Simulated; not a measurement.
Born–Oppenheimer molecular dynamics of BFH₄O (7 atoms, charge 0, multiplicity 1). It starts at the highest image of a converged band, a first-order saddle point between two minima.

Method: UKS PBE0/def2-SVP.

```
ensemble                      : NVE (velocity Verlet)
time step                     : 0.5 fs
steps asked                   : 200
starting velocities drawn for : 100 K
seed                          : 8982
```

First frame:

```xyz
7
Properties=species:S:1:pos:R:3
B -0.569 -0.027 -0.192
O 0.777 0.614 -0.280
H -1.003 -0.387 -1.256
H -1.287 0.415 0.674
H 0.964 -0.575 0.229
F 0.227 -1.349 0.446
H 0.890 1.309 0.378
```

**Question.** What does the run give?

**Answer.** All steps were run.

```yaml
steps_done: 200
time_covered: 100 fs
mean_temperature_over_the_second_half: 626 K
spread_of_the_potential_energy_over_the_second_half: 17.1 meV per atom
mean_potential_energy_of_the_second_half_above_the_start: -48.6 meV per atom
```

The conserved energy stayed within 0.072 meV per atom of its start (net change -0.062 meV per atom), so the integration is sound. The system heated up, since it started high on the potential surface and ran downhill. A run of 0.1 ps of so small a system gives no equilibrium averages. The orbitals stay closed-shell, which can raise the energy where a bond breaks towards radicals; this wasn't checked here.

**Question.** What happens to the structure?

**Answer.** The step under study would form B1–F6, O2–H5 and break B1–O2, H5–F6. These pairs go: B1–F6 1.67 → 1.30 Å, O2–H5 1.31 → 0.96 Å, B1–O2 1.49 → 2.59 Å, H5–F6 1.09 → 3.66 Å. In the last frame they stand as after the step (other bonds may differ from the relaxed reactants and products). It ends as BFH2 + H2O. Pairs count as bonded within 1.25 times the sum of covalent radii (0.12 Å more for H–H). The details hang on the random start.

**Question.** How do temperature and energy run in time?

**Answer.** 
| time (fs) | T (K) | potential energy less start (eV) | conserved less start (meV/atom) |
| --- | --- | --- | --- |
| 0.0 | 100 | 0.000 | 0.00 |
| 5.0 | 28 | 0.047 | 0.03 |
| 10.0 | 33 | 0.044 | 0.04 |
| 15.0 | 79 | 0.014 | 0.03 |
| 20.0 | 59 | 0.026 | 0.04 |
| 25.0 | 240 | -0.090 | 0.03 |
| 30.0 | 632 | -0.344 | 0.02 |
| 35.0 | 1028 | -0.600 | 0.00 |
| 40.0 | 999 | -0.581 | -0.04 |
| 45.0 | 818 | -0.464 | 0.00 |
| 50.0 | 997 | -0.580 | -0.04 |
| 55.0 | 852 | -0.486 | 0.01 |
| 60.0 | 745 | -0.417 | 0.03 |
| 65.0 | 749 | -0.419 | 0.02 |
| 70.0 | 757 | -0.425 | -0.02 |
| 75.0 | 551 | -0.291 | -0.02 |
| 80.0 | 475 | -0.242 | 0.00 |
| 85.0 | 574 | -0.307 | -0.02 |
| 90.0 | 285 | -0.119 | 0.07 |
| 95.0 | 448 | -0.225 | 0.01 |
| 100.0 | 560 | -0.298 | -0.06 |

Run time: 7.2 min on 2 threads of Intel(R) Xeon(R) Platinum 8259CL CPU @ 2.50GHz (Skylake/Cascade Lake), with other jobs on the host, peak memory 0.16 GiB.
